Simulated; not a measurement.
Input file for the program: R-CCSD(T)/aug-cc-pV(Q+d)Z on CH4 (SMILES C). Files ending in .json are basis or fitting sets from the Basis Set Exchange.

Input:
```yaml
crystal:
  periodic: [false, false, false]
  atoms:
    - {symbol: C, position_ang: [-0.00756715, 0.05997987, -0.05705564]}
    - {symbol: H, position_ang: [-0.09634303, 1.05433247, 0.37836588]}
    - {symbol: H, position_ang: [-0.78962454, -0.58605539, 0.33942521]}
    - {symbol: H, position_ang: [-0.11048423, 0.12919195, -1.13877248]}
    - {symbol: H, position_ang: [0.97087872, -0.35944156, 0.17915124]}
basis:
  gaussian:
    orbitals: aug-cc-pV_Q+d_Z.json
magnetization: {spin_polarized: false}
correlation: {method: ccsd_t, electrons: outside_noble_gas}
scf: {lower_state_search: off}
```

The log:

```
WARN dft: RAYON_NUM_THREADS=1 ignored (pool sized by the plan → 1); use --threads N
Functional definition: HF
these checks for a lower state are left out or cut short: stability, starts, cluster_reference, orbital_swaps, neighbouring_geometries, increment
integrals: 1.90 GiB planned
1535 factors; integrals over basis functions are off by at most 6.4e-4 eV
mean field: 0.84 GiB planned
mean field evaluation 1: about -1092.8824 eV, gradient 2.5e1 eV
mean field evaluation 2: about -1092.8822 eV, gradient 2.5e1 eV
mean field evaluation 4: about -1094.3251 eV, gradient 1.6e0 eV
mean field evaluation 8: about -1094.3378 eV, gradient 2.4e-4 eV
mean field -1094.33775522 eV, -40.2161707357 hartree, gradient 5.0e-7 eV, S^2 0.000000; 0 other end points of the search recorded, 0 dependent functions left out
1 core orbitals not correlated
reference -1094.33775522 eV, -40.2161707357 hartree; 4, 4 occupied and 259, 259 virtual orbitals, 1535 factors
second order -5.74608244 eV of doubles, -0.00000000 eV of singles
coupled cluster: 2.06 GiB planned
cycle   1  -6.05024648 eV  change   -3.0e-1 eV  update   4.4e-2
cycle   2  -6.20041012 eV  change   -1.5e-1 eV  update   1.3e-2
cycle   3  -6.21897550 eV  change   -1.9e-2 eV  update   4.0e-3
cycle   4  -6.21836029 eV  change    6.2e-4 eV  update   8.5e-4
cycle   5  -6.21852245 eV  change   -1.6e-4 eV  update   2.0e-4
cycle   6  -6.21853187 eV  change   -9.4e-6 eV  update   5.9e-5
cycle   7  -6.21851978 eV  change    1.2e-5 eV  update   1.3e-5
cycle   8  -6.21852735 eV  change   -7.6e-6 eV  update   3.4e-6
perturbative correction -0.19095051 eV, -0.0070173019 hartree
Total energy: -1100.74723309 eV, -40.4517147028 hartree
Checks for a lower state left out: stability, starts, cluster_reference, orbital_swaps, neighbouring_geometries, increment
```

Self-consistency was reached.

Cost: very roughly 14 core-minutes.
